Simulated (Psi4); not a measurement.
# C2H3FO (SMILES CC(=O)F) at HF/STO-3G

Aim: the energy change on altering one bond length of C2H3FO at HF/STO-3G, from 2 runs. 

Program for the calculation: Psi4 1.11.

## 1. The system as given

The species is C2H3FO (7 atoms), meant as a singlet with charge 0. As SMILES, `CC(=O)F`. Geometry: relaxed at PBE0-D4/def2-TZVP.

Bond lengths: C1–C2 1.488 Å, C2–O3 1.179 Å, C2–F4 1.351 Å, C1–H5 1.087 Å, C1–H6 1.092 Å, C1–H7 1.092 Å. Angles: C1–C2–O3 129.2°, C1–C2–F4 110.5°, O3–C2–F4 120.2°, C2–C1–H5 109.9°, C2–C1–H6 109.4°, C2–C1–H7 109.4°, H5–C1–H6 110.4°, H5–C1–H7 110.4°, H6–C1–H7 107.3°.

## 2. Energy and forces at HF/STO-3G

Contents of c2h3fo.xyz:

```xyz
7
C2H3FO
C      0.485310     0.015050     0.443640
C     -0.694890    -0.034350    -0.460580
O     -1.835410    -0.165690    -0.191770
F     -0.310690     0.097630    -1.749400
H      0.165320    -0.091900     1.476660
H      1.180650    -0.783140     0.176830
H      1.009710     0.962410     0.304610
```

Contents of run.py:

```python
import psi4

psi4.set_memory(1600000000)
psi4.set_num_threads(1)
psi4.set_output_file('output.dat', False)

with open('c2h3fo.xyz') as f:
    atoms = ''.join(f.readlines()[2:])
geom = psi4.geometry('0 1\n' + atoms + 'symmetry c1')

psi4.set_options({
    'basis': 'STO-3G',
    'reference': 'rhf',
    'puream': True,
    'e_convergence': 1e-09,
    'd_convergence': 1e-08,
    'scf_type': 'pk',
})

e, wfn = psi4.gradient('hf', molecule=geom, return_wfn=True)
psi4.oeprop(wfn, 'WIBERG_LOWDIN_INDICES', 'LOWDIN_CHARGES', 'DIPOLE', title='HF')
print('gradient / Eh bohr^-1')
print(e.np.round(6))
print(f'energy = {wfn.energy():.10f} Eh')
for k, v in sorted(psi4.core.scalar_variables().items()):
    print(f'{k:45s} {v:18.10f}')
```

Command:

```bash
python run.py
```

output.dat:

```text
[...]
  Running in c1 symmetry.
[...]
  Nuclear repulsion =  119.233300920272825
[...]
  Multiplicity = 1
[...]
  Nalpha       = 16
  Nbeta        = 16
[...]
    Number of basis functions: 23
[...]
   @RHF iter   1:  -248.24006637586851   -2.13833e+00   2.22256e-02 ADIIS/DIIS
[...]
   @RHF iter  11:  -248.41889543438674   -4.32010e-12   8.95959e-09 DIIS
[...]
    Orbital Energies [Eh]
    ---------------------
    Doubly Occupied:
       1A    -25.954706     2A    -20.299394     3A    -11.205784
       4A    -11.076203     5A     -1.533832     6A     -1.357424
       7A     -0.988728     8A     -0.724049     9A     -0.637474
      10A     -0.615859    11A     -0.605523    12A     -0.529375
      13A     -0.523366    14A     -0.456869    15A     -0.402612
      16A     -0.366287
[...]
  @RHF Final Energy:  -248.41889543438674
   => Energetics <=
    Nuclear Repulsion Energy =            119.2333009202728249
    One-Electron Energy =                -580.7494191587787782
    Two-Electron Energy =                 213.0972228041192125
    Total Energy =                       -248.4188954343867408
[...]
  -Total Gradient:
     Atom            X                  Y                   Z
    ------   -----------------  -----------------  -----------------
       1       -0.034056102034    -0.001471143222    -0.025533433538
       2       -0.042895082792    -0.007043056930     0.038742768281
       3        0.075878314908     0.008998974037    -0.021410354154
       4       -0.001026789113    -0.001160229757     0.014505221659
       5       -0.003827705780    -0.000445035551     0.000972321424
       6        0.003217291683    -0.002064450689    -0.003830867347
       7        0.002710073128     0.003184942112    -0.003445656326
[...]
 Multipole Moments:
 ------------------------------------------------------------------------------------
     Multipole            Electronic (a.u.)      Nuclear  (a.u.)        Total (a.u.)
 ------------------------------------------------------------------------------------
 L = 1.  Multiply by 2.5417464519 to convert [e a0] to [Debye]
 Dipole X            :         -2.8585404            3.5622939            0.7037535
 Dipole Y            :          0.0277769            0.0173810            0.0451579
 Dipole Z            :         -4.2040731            4.5284685            0.3243954
 Magnitude           :                                                    0.7762348
[...]
```

Standard output:

```text
gradient / Eh bohr^-1
[[-0.034056 -0.001471 -0.025533]
 [-0.042895 -0.007043  0.038743]
 [ 0.075878  0.008999 -0.02141 ]
 [-0.001027 -0.00116   0.014505]
 [-0.003828 -0.000445  0.000972]
 [ 0.003217 -0.002064 -0.003831]
 [ 0.00271   0.003185 -0.003446]]
energy = -248.4188954344 Eh
CURRENT ENERGY                                   -248.4188954344
CURRENT REFERENCE ENERGY                         -248.4188954344
DD SOLVATION ENERGY                                 0.0000000000
HF KINETIC ENERGY                                 246.0473581021
HF POTENTIAL ENERGY                              -494.4662535365
HF TOTAL ENERGY                                  -248.4188954344
HF VIRIAL RATIO                                     2.0096385401
NUCLEAR REPULSION ENERGY                          119.2333009203
ONE-ELECTRON ENERGY                              -580.7494191588
PCM POLARIZATION ENERGY                             0.0000000000
PE ENERGY                                           0.0000000000
SCF ITERATION ENERGY                             -248.4188954344
SCF ITERATIONS                                     11.0000000000
SCF TOTAL ENERGY                                 -248.4188954344
TWO-ELECTRON ENERGY                               213.0972228041
```

Wall time 1.2 s (1 thread of Intel Xeon 6975P-C (Granite Rapids), shared host); peak memory 0.19 GiB.

## 3. The distorted shape, same level

Contents of calc.in:

```
memory 1.6 GB

molecule mol {
  C
  C 1 1.487591
  O 2 1.179108 1 129.23661
  F 2 1.351327 3 120.21988 1 -179.99686
  H 1 1.086721 2 109.93339 3 0.00208
  H 1 1.4192 5 110.35991 2 -120.7854
  H 1 1.091703 5 110.35909 6 -118.42866
  symmetry c1
  no_reorient
  no_com
}

set {
  basis         STO-3G
  reference     rhf
  puream        true
  e_convergence 1e-09
  d_convergence 1e-08
  scf_type      pk
}

e_tot, wfn = gradient('scf', return_wfn=True)
oeprop(wfn, 'MAYER_INDICES', 'DIPOLE', 'MULLIKEN_CHARGES')
```

Command:

```bash
psi4 -i calc.in -o calc.out -n 1
```

calc.out:

```text
[...]
  Running in c1 symmetry.
[...]
  Nuclear repulsion =  118.113732887502877
[...]
  Multiplicity = 1
[...]
  Nalpha       = 16
  Nbeta        = 16
[...]
    Number of basis functions: 23
[...]
   @RHF iter   1:  -248.18116659826177   -2.25898e+00   2.22108e-02 ADIIS/DIIS
[...]
   @RHF iter  13:  -248.36017162841466   -7.10543e-13   2.48420e-09 DIIS
[...]
    Orbital Energies [Eh]
    ---------------------
    Doubly Occupied:
       1A    -25.953505     2A    -20.299687     3A    -11.205403
       4A    -11.082573     5A     -1.532651     6A     -1.357603
       7A     -0.968335     8A     -0.717718     9A     -0.631311
      10A     -0.606072    11A     -0.593285    12A     -0.526165
      13A     -0.465622    14A     -0.455592    15A     -0.397657
      16A     -0.364252
[...]
  @RHF Final Energy:  -248.36017162841466
   => Energetics <=
    Nuclear Repulsion Energy =            118.1137328875028771
    One-Electron Energy =                -578.6329514935872567
    Two-Electron Energy =                 212.1590469776697319
    Total Energy =                       -248.3601716284146619
[...]
  -Total Gradient:
     Atom            X                  Y                   Z
    ------   -----------------  -----------------  -----------------
       1        0.105669872945    -0.063565672783     0.082971799084
       2        0.004167340836    -0.061924781398     0.014511125002
       3        0.000022663585     0.065432236836    -0.048213639733
       4       -0.000630122769    -0.012306096464    -0.008733529676
       5        0.003747354179    -0.001679701811     0.005087874685
       6       -0.117477867282     0.073753107137    -0.048233005546
       7        0.004500758507     0.000290908483     0.002609376183
[...]
 Multipole Moments:
 ------------------------------------------------------------------------------------
     Multipole            Electronic (a.u.)      Nuclear  (a.u.)        Total (a.u.)
 ------------------------------------------------------------------------------------
 L = 1.  Multiply by 2.5417464519 to convert [e a0] to [Debye]
 Dipole X            :          0.2448546           -0.2393366            0.0055179
 Dipole Y            :          1.4587169           -1.2922794            0.1664375
 Dipole Z            :          4.9198422           -5.6781308           -0.7582886
 Magnitude           :                                                    0.7763591
[...]
  Mulliken Charges: (a.u.)
   Center  Symbol    Alpha    Beta     Spin     Total
       1     C     3.08195  3.08195  0.00000 -0.16391
       2     C     2.82480  2.82480  0.00000  0.35040
       3     O     4.12258  4.12258  0.00000 -0.24517
       4     F     4.57847  4.57847  0.00000 -0.15693
       5     H     0.45798  0.45798  0.00000  0.08404
       6     H     0.47573  0.47573  0.00000  0.04854
       7     H     0.45848  0.45848  0.00000  0.08303
   Total alpha = 16.00000, Total beta = 16.00000, Total charge = -0.00000
  Mayer Bond Indices:
[...]
```

Run time: 1.4 s. Hardware: 1 thread of Intel Xeon 6975P-C (Granite Rapids), shared host; peak memory 0.19 GiB.

## 4. Results

Level: HF/STO-3G.

| quantity | value |
| --- | --- |
| first shape: total energy | -248.41890 Eh |
| first shape: dipole moment | 1.97 D |
| first shape: HOMO energy | -9.97 eV |
| first shape: LUMO energy | 8.12 eV |
| first shape: HOMO–LUMO gap | 18.09 eV |
| first shape: largest force on an atom | 4.080 eV/Å |
| distorted shape: total energy | -248.36017 Eh |
| distorted shape: dipole moment | 1.97 D |
| distorted shape: HOMO energy | -9.91 eV |
| distorted shape: LUMO energy | 7.67 eV |
| distorted shape: HOMO–LUMO gap | 17.59 eV |
| distorted shape: largest force on an atom | 7.643 eV/Å |
| energy change with the C1–H6 bond stretched from 1.092 to 1.419 Å | 1.598 eV |

**Reading.** With the C1–H6 bond stretched from 1.092 to 1.419 Å the energy rises by 1.60 eV (37 kcal/mol). The first shape isn't relaxed at this level, so the change isn't measured from a minimum. The minimal basis adds a large error of its own. The largest force (first shape) is 4.08 eV/Å: the shape isn't a stationary point for this species at this level.
